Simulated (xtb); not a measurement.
CHCl₂, charge -1, singlet, geometry from GFN2-xTB of the parent state (a state made from the parent by changing its charge); GFN2-xTB in xtb.

Here is a job for xtb.
```
$ xtb mol.xyz --gfn 2 --chrg -1 --uhf 0 --json

# file mol.xyz
4

C      0.14277263    -0.00896264     0.68359394
Cl    -0.04722300     1.45620990    -0.14607964
Cl    -0.05344861    -1.45182812    -0.18290682
H      0.85478161    -0.02071447     1.49120632
```

Task: Predict the main parts of the log of this xtb run.

Result: 
```
   ID    Z sym.   atoms
    1    6 C      1
    2   17 Cl     2, 3
    3    1 H      4

           -------------------------------------------------
          |                Calculation Setup                |
           -------------------------------------------------

           -------------------------------------------------
          |                 G F N 2 - x T B                 |
           -------------------------------------------------

          ...................................................
          :                      SETUP                      :
          :.................................................:
          :  # basis functions                  25          :
          :  # atomic orbitals                  23          :
          :  # shells                            9          :
          :  # electrons                        20          :
          :  max. iterations                   250          :
          :  Hamiltonian                  GFN2-xTB          :
          :  restarted?                      false          :
          :  GBSA solvation                  false          :
          :  PC potential                    false          :
          :  electronic temp.          300.0000000     K    :
          :  accuracy                    1.0000000          :
          :  -> integral cutoff          0.2500000E+02      :
          :  -> integral neglect         0.1000000E-07      :
          :  -> SCF convergence          0.1000000E-05 Eh   :
          :  -> wf. convergence          0.1000000E-03 e    :
          :  Broyden damping             0.4000000          :
          :  net charge                         -1          :
          :  unpaired electrons                  0          :
          ...................................................

 iter      E             dE          RMSdq      gap      omega  full diag
   1    -11.8936388 -0.118936E+02  0.718E+00    3.13       0.0  T
   2    -11.9127510 -0.191122E-01  0.403E+00    3.76       1.0  T
   3    -11.9137791 -0.102805E-02  0.142E+00    3.69       1.0  T
   4    -11.9142919 -0.512838E-03  0.598E-01    3.67       1.0  T
   5    -11.9147064 -0.414477E-03  0.113E-01    3.63       1.0  T
   6    -11.9147150 -0.855273E-05  0.443E-02    3.62       1.1  T
   7    -11.9147159 -0.958717E-06  0.129E-02    3.62       3.9  T
   8    -11.9147161 -0.153524E-06  0.335E-03    3.62      14.9  T
   9    -11.9147161 -0.842494E-08  0.908E-04    3.62      55.1  T
[...]
         :: total energy             -11.881422175183 Eh    ::
[...]
        20                          0.2581585               7.0249
        21                          0.4248162              11.5598
       ...                                ...                  ...
        23                          0.5021379              13.6639
      -------------------------------------------------------------
                  HL-Gap            0.1330692 Eh            3.6210 eV
             Fermi-level           -0.0019412 Eh           -0.0528 eV

     #   Z          covCN         q      C6AA      α(0)
     1   6 C        2.710    -0.075    29.839     8.941
     2  17 Cl       1.030    -0.408   112.480    16.226
     3  17 Cl       1.030    -0.408   112.480    16.226
     4   1 H        0.926    -0.110     5.915     3.803

 Mol. C6AA /au·bohr⁶  :        846.817477
 Mol. C8AA /au·bohr⁸  :      30560.494105
 Mol. α(0) /au        :         45.195832

Wiberg/Mayer (AO) data.
largest (>0.10) Wiberg bond orders for each atom

 ---------------------------------------------------------------------------
     #   Z sym  total        # sym  WBO       # sym  WBO       # sym  WBO
 ---------------------------------------------------------------------------
     1   6 C    2.797 --     4 H    0.970     3 Cl   0.914     2 Cl   0.914
     2  17 Cl   0.955 --     1 C    0.914
     3  17 Cl   0.955 --     1 C    0.914
     4   1 H    0.988 --     1 C    0.970
 ---------------------------------------------------------------------------

Topologies differ in total number of bonds
Writing topology from bond orders to xtbtopo.mol

molecular dipole:
                 x           y           z       tot (Debye)
 q only:       -0.120       0.002      -0.152
   full:        0.273      -0.001       0.053       0.708
molecular quadrupole (traceless):
                xx          xy          yy          xz          yz          zz
 q only:        3.317      -0.008      -5.470      -0.825      -0.095       2.152
  q+dip:        6.328      -0.037      -9.739       0.206      -0.167       3.411
   full:        5.278      -0.036      -8.591       0.518      -0.152       3.314

           -------------------------------------------------
          | TOTAL ENERGY              -11.881422175183 Eh   |
          | GRADIENT NORM               0.094499843265 Eh/α |
          | HOMO-LUMO GAP               3.620997789978 eV   |
           -------------------------------------------------

normal termination of xtb
```
